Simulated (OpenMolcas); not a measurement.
**A workflow on C2H5Si (SMILES C=C[SiH2])**

We compute a single-point energy (ROHF/ANO-RCC-MB), then a single-point energy (CASSCF(3,3)/ANO-RCC-VDZP), then the energy along one coordinate (CASPT2(3,3)/ANO-RCC-VDZP), then an energy scan (SC-NEVPT2(3,3)/ANO-RCC-VDZP), then an energy scan (MC-PDFT[tPBE](3,3)/ANO-RCC-VDZP) of C2H5Si. 

Program for the calculation: OpenMolcas 26.06.

## Step 1: The structure to begin with

The species is C2H5Si (8 atoms), meant as a doublet with charge 0. SMILES: `C=C[SiH2]`. The coordinates come from a PBE0-D4/def2-TZVP relaxation.

Bond lengths: C1–C2 1.338 Å, C2–Si3 1.837 Å, C1–H4 1.086 Å, C1–H5 1.086 Å, C2–H6 1.089 Å, Si3–H7 1.487 Å, Si3–H8 1.487 Å. Angles: C1–C2–Si3 124.1°, C1–C2–H6 118.0°, Si3–C2–H6 117.8°, C2–C1–H4 121.8°, C2–C1–H5 122.0°, C2–Si3–H7 112.1°, C2–Si3–H8 113.3°, H4–C1–H5 116.2°, H7–Si3–H8 112.2°.

## Step 2: A single-point energy at ROHF/ANO-RCC-MB (DKH2) (run 1)

Input file struct.xyz:

```xyz
8

C     -0.408600     0.930200    -0.877900
C     -0.357700     0.348900     0.326600
Si     0.886400    -0.913500     0.807600
H      0.266200     0.644900    -1.679900
H     -1.129000     1.708400    -1.111700
H     -1.056700     0.689200     1.089200
H      1.531500    -1.544100    -0.375100
H      0.360000    -1.921200     1.765400
```

Input file step1.input:

```
* C2H5Si Hartree-Fock
>>> EXPORT MOLCAS_PRINT=2

&GATEWAY
  Coord=struct.xyz
  Basis=ANO-RCC-MB
  Group=NoSym

&SEWARD

&SCF
  UHF
  Spin=2
  PrOrbitals=0

&RASSCF
  FileOrb=$Project.UnaOrb
  Spin=2
  Nactel=1 0 0
  Inactive=15
  Ras2=1
  OutOrbitals=Canonical
  OrbListing=Nothing
```

Started as:

```
$ export MOLCAS_MEM=1860
$ pymolcas step1.input > step1.log
```

Output:

```text
--- Start Module: gateway ---
[...]
--- Stop Module: gateway /rc=_RC_ALL_IS_WELL_ ---
[...]
      Basis functions           24
[...]
--- Start Module: scf ---
[...]
       Convergence after  15 Iterations
[...]
::    Total SCF energy                               -367.9962459402
[...]
      Total spin, S                                     0.6092312678
[...]
--- Stop Module: scf /rc=_RC_ALL_IS_WELL_ ---
--- Start Module: rasscf ---
[...]
      Number of active orbitals                  1
[...]
      Spin quantum number                      0.5
[...]
      Active orbitals                            1
[...]
      Number of CSFs                             1
[...]
      Number of root(s) required                 1
[...]
      Convergence after 11 iterations
[...]
      printout of CI-coefficients larger than  0.05 for root  1
      energy=    -367.987078
      conf/sym  1     Coeff  Weight
             1  u   1.00000 1.00000
      Natural orbitals and occupation numbers for root  1
      sym 1:   1.000000
      ************************************************************************************************************************
      *                                                    Final results                                                     *
[...]
::    RASSCF root number  1 Total energy:   -367.98707758
[...]
      Total electronic charge=   31.000000
      Total            charge=   -0.000000
[...]
      Dipole Moment (debye):
      Origin of the operator (angstrom)=    0.2732   -0.1865    0.2747
                   X=  6.8670E-02               Y=  3.9781E-01               Z=  1.4840E-01           Total=  4.3011E-01
      Quadrupole Moment (debye*angstrom):
[...]
--- Stop Module: rasscf /rc=_RC_ALL_IS_WELL_ ---
[...]
```

Wall time 3.3 s (1 thread of Arm Neoverse V2, shared host); peak memory 0.38 GiB.

## Step 3: A single-point energy at CASSCF(3,3)/ANO-RCC-VDZP (DKH2, RICD fitting) (run 2)

struct.xyz is that of step 2.

Input file step2.input:

```
* C2H5Si CASSCF
&gateway
coord
struct.xyz
basis
ANO-RCC-MB
group
NoSym
&seward
&rasscf
fileorb
$CurrDir/step1.RasOrb
alter
2
1 14 15
1 17 18
spin
2
nactel
3 0 0
inactive
14
ras2
3
orblisting
Nothing
>>> COPY $Project.RunFile RUNFIL1
>>> COPY $Project.RasOrb INPORB
&gateway
coord
struct.xyz
basis
ANO-RCC-VDZP
group
NoSym
ricd
&seward
>>> COPY $Project.RunFile RUNFIL2
&expbas
&rasscf
fileorb
$Project.ExpOrb
spin
2
nactel
3 0 0
inactive
14
ras2
3
orblisting
Nothing
```

Started as:

```
$ export MOLCAS_MEM=1860
$ pymolcas step2.input > step2.log
```

Output:

```text
[...]
      Basis functions           24
[...]
      Number of active orbitals                  3
[...]
      Spin quantum number                      0.5
[...]
      Active orbitals                            3
[...]
      Number of CSFs                             8
[...]
      Number of root(s) required                 1
[...]
      Convergence after 17 iterations
[...]
      printout of CI-coefficients larger than  0.05 for root  1
      energy=    -367.998520
      conf/sym  111     Coeff  Weight
             1  2u0   0.99496 0.98995
             8  0u2   0.09139 0.00835
      Natural orbitals and occupation numbers for root  1
      sym 1:   1.981092   1.000113   0.018795
      ************************************************************************************************************************
      *                                                    Final results                                                     *
[...]
::    RASSCF root number  1 Total energy:   -367.99851996
[...]
      Basis functions           71
[...]
      Convergence after 17 iterations
[...]
      Natural orbitals and occupation numbers for root  1
      sym 1:   1.985189   1.000129   0.014682
      ************************************************************************************************************************
      *                                                    Final results                                                     *
[...]
::    RASSCF root number  1 Total energy:   -368.19253670
[...]
      Total electronic charge=   31.000000
      Total            charge=   -0.000000
[...]
      Dipole Moment (debye):
      Origin of the operator (angstrom)=    0.2732   -0.1865    0.2747
                   X= -5.4506E-01               Y=  6.1858E-01               Z= -4.2618E-01           Total=  9.2810E-01
      Quadrupole Moment (debye*angstrom):
[...]
```

Wall time 6.9 s (1 thread of Arm Neoverse V2, shared host); peak memory 0.38 GiB.

## Step 4: The energy along one coordinate at CASPT2(3,3)/ANO-RCC-VDZP (DKH2, RICD fitting, ipea shift 0.25 Eh, pt2 variant SS) (run 3)

Input file step3.input:

```
* C2H5Si CASPT2
>>> COPY $CurrDir/step2.RasOrb $Project.RasOrb
>>> ForEach K in (1, 2, 3, 4, 5, 6, 7, 8, 9)
&GATEWAY
COORD
$CurrDir/point$K.xyz
BASIS
ANO-RCC-VDZP
GROUP
NoSym
RICD
&SEWARD
&RASSCF
FILEORB
$Project.RasOrb
SPIN
2
NACTEL
3 0 0
INACTIVE
14
RAS2
3
ORBLISTING
Nothing
&CASPT2
IMAGINARY
0.2
FROZEN
7
>>> EndDo
```

Started as:

```
$ export MOLCAS_MEM=1860
$ pymolcas step3.input > step3.log
```

Output:

```text
[...]
      Basis functions           71
[...]
      Number of active orbitals                  3
[...]
      Spin quantum number                      0.5
[...]
      Active orbitals                            3
[...]
      Number of CSFs                             8
[...]
      Number of root(s) required                 1
[...]
      Convergence after 19 iterations
[...]
      printout of CI-coefficients larger than  0.05 for root  1
      energy=    -368.166367
      conf/sym  111     Coeff  Weight
             1  2u0   0.99754 0.99508
             8  0u2   0.06695 0.00448
      Natural orbitals and occupation numbers for root  1
      sym 1:   1.990367   1.000087   0.009546
      ************************************************************************************************************************
      *                                                    Final results                                                     *
[...]
::    RASSCF root number  1 Total energy:   -368.16636733
[...]
::    CASPT2 Root  1     Total energy:   -368.52047622
[...]
      Convergence after 15 iterations
[...]
      Natural orbitals and occupation numbers for root  1
      sym 1:   1.985170   1.000129   0.014701
      ************************************************************************************************************************
      *                                                    Final results                                                     *
[...]
      Convergence after 11 iterations
[...]
      Convergence after 14 iterations
[...]
      Convergence after 12 iterations
[...]
::    RASSCF root number  1 Total energy:   -368.07772488
[...]
::    CASPT2 Root  1     Total energy:   -368.40745145
[...]
      Convergence after 11 iterations
[...]
::    RASSCF root number  1 Total energy:   -368.07801105
[...]
::    CASPT2 Root  1     Total energy:   -368.40709618
[...]
```

Run time: 40 s. Hardware: 1 thread of Arm Neoverse V2, shared host; peak memory 0.085 GiB.

The scan, from its lowest point:

```
Si3–C2 (Å)  energy (kJ/mol)
     1.653             57.8
     1.837              0.0
     2.020             16.1
     2.296             91.7
     2.663            203.4
     3.122            304.4
     3.673            351.9
     4.408            354.5
     5.510            355.5
```

## Step 5: An energy scan at SC-NEVPT2(3,3)/ANO-RCC-VDZP (DKH2, RICD fitting, pt2 variant SC-NEVPT2) (run 4)

Input file step4.inp:

```
>>> EXPORT MOLCAS_PRINT=2
>>> COPY $CurrDir/step2.RasOrb $Project.RasOrb
>>> ForEach K in (1, 2, 3, 4, 5, 6, 7, 8, 9)

&GATEWAY
  Coord=$CurrDir/point$K.xyz
  Basis=ANO-RCC-VDZP
  Group=NoSym
  RICD

&SEWARD

&RASSCF
  FileOrb=$Project.RasOrb
  Spin=2
  Nactel=3 0 0
  Inactive=14
  Ras2=3
  OrbListing=Nothing

&CASPT2
  SC-NEVPT2
  Frozen=7
>>> EndDo
```

Started as:

```
$ export MOLCAS_MEM=1860
$ pymolcas step4.inp > step4.log
```

Output:

```text
[...]
      Basis functions           71
[...]
      Number of active orbitals                  3
[...]
      Spin quantum number                      0.5
[...]
      Active orbitals                            3
[...]
      Number of CSFs                             8
[...]
      Number of root(s) required                 1
[...]
      Convergence after 19 iterations
[...]
      printout of CI-coefficients larger than  0.05 for root  1
      energy=    -368.166367
      conf/sym  111     Coeff  Weight
             1  2u0   0.99754 0.99508
             8  0u2   0.06695 0.00448
      Natural orbitals and occupation numbers for root  1
      sym 1:   1.990367   1.000087   0.009546
      ************************************************************************************************************************
      *                                                    Final results                                                     *
[...]
::    RASSCF root number  1 Total energy:   -368.16636733
[...]
::    SC-NEVPT2 Root  1     Total energy:   -368.51540049
[...]
      Convergence after 15 iterations
[...]
      Natural orbitals and occupation numbers for root  1
      sym 1:   1.985170   1.000129   0.014701
      ************************************************************************************************************************
      *                                                    Final results                                                     *
[...]
      Convergence after 11 iterations
[...]
      Convergence after 14 iterations
[...]
      Convergence after 12 iterations
[...]
::    RASSCF root number  1 Total energy:   -368.07772488
[...]
::    SC-NEVPT2 Root  1     Total energy:   -368.40270007
[...]
      Convergence after 11 iterations
[...]
::    RASSCF root number  1 Total energy:   -368.07801105
[...]
::    SC-NEVPT2 Root  1     Total energy:   -368.40245526
[...]
```

It took 38 s on 1 thread of Arm Neoverse V2, shared host; peak memory 0.085 GiB.

The scan, from its lowest point:

```
Si3–C2 (Å)  energy (kJ/mol)
     1.653             60.7
     1.837              0.0
     2.020             13.7
     2.296             87.0
     2.663            199.0
     3.122            303.4
     3.673            354.8
     4.408            356.6
     5.510            357.3
```

## Step 6: The energy along one coordinate at MC-PDFT[tPBE](3,3)/ANO-RCC-VDZP (DKH2, RICD fitting) (run 5)

Input file step5.inp:

```
>>> COPY $CurrDir/step2.RasOrb $Project.RasOrb
>>> ForEach K in (1, 2, 3, 4, 5, 6, 7, 8, 9)

&GATEWAY
 Coord=$CurrDir/point$K.xyz
 Basis=ANO-RCC-VDZP
 Group=NoSym
 RICD

&SEWARD

&RASSCF
 FileOrb=$Project.RasOrb
 Spin=2
 Nactel=3 0 0
 Inactive=14
 Ras2=3
 OrbListing=Nothing

&MCPDFT
 KSDFT=T:PBE
>>> EndDo
```

Started as:

```
$ export MOLCAS_MEM=1860
$ pymolcas step5.inp > step5.log
```

Output:

```text
[...]
      Basis functions           71
[...]
      Number of active orbitals                  3
[...]
      Spin quantum number                      0.5
[...]
      Active orbitals                            3
[...]
      Number of CSFs                             8
[...]
      Number of root(s) required                 1
[...]
      Convergence after 19 iterations
[...]
      printout of CI-coefficients larger than  0.05 for root  1
      energy=    -368.166367
      conf/sym  111     Coeff  Weight
             1  2u0   0.99754 0.99508
             8  0u2   0.06695 0.00448
      Natural orbitals and occupation numbers for root  1
      sym 1:   1.990367   1.000087   0.009546
      ************************************************************************************************************************
      *                                                    Final results                                                     *
[...]
::    RASSCF root number  1 Total energy:   -368.16636733
[...]
::    MCPDFT root number  1 Total energy:   -368.99079359
[...]
      Convergence after 15 iterations
[...]
      Natural orbitals and occupation numbers for root  1
      sym 1:   1.985170   1.000129   0.014701
      ************************************************************************************************************************
      *                                                    Final results                                                     *
[...]
      Convergence after 11 iterations
[...]
      Convergence after 14 iterations
[...]
      Convergence after 12 iterations
[...]
::    RASSCF root number  1 Total energy:   -368.07772488
[...]
::    MCPDFT root number  1 Total energy:   -368.86857857
[...]
      Convergence after 11 iterations
[...]
::    RASSCF root number  1 Total energy:   -368.07801105
[...]
::    MCPDFT root number  1 Total energy:   -368.86854298
[...]
```

Wall time 46 s (1 thread of Arm Neoverse V2, shared host); peak memory 0.085 GiB.

The scan, from its lowest point:

```
Si3–C2 (Å)  energy (kJ/mol)
     1.653             51.1
     1.837              0.0
     2.020             19.0
     2.296             96.0
     2.663            210.5
     3.122            319.6
     3.673            370.4
     4.408            371.9
     5.510            372.0
```

## Step 7: Summary of results

```
                                                         quantity          value
                             run 1, ROHF/ANO-RCC-MB: total energy  -367.98708 Eh
                            run 1, ROHF/ANO-RCC-MB: dipole moment         0.43 D
                    run 2, CASSCF(3,3)/ANO-RCC-VDZP: total energy  -368.19254 Eh
  run 2, CASSCF(3,3)/ANO-RCC-VDZP: dipole moment (CASSCF density)         0.93 D
       run 3, CASPT2(3,3)/ANO-RCC-VDZP: lowest energy of the scan  -368.54249 Eh
    run 4, SC-NEVPT2(3,3)/ANO-RCC-VDZP: lowest energy of the scan  -368.53853 Eh
run 5, MC-PDFT[tPBE](3,3)/ANO-RCC-VDZP: lowest energy of the scan  -369.01024 Eh
```

Mulliken charges (run 2, CASSCF(3,3)/ANO-RCC-VDZP) run from -0.12 on H7 to +0.33 on Si3.
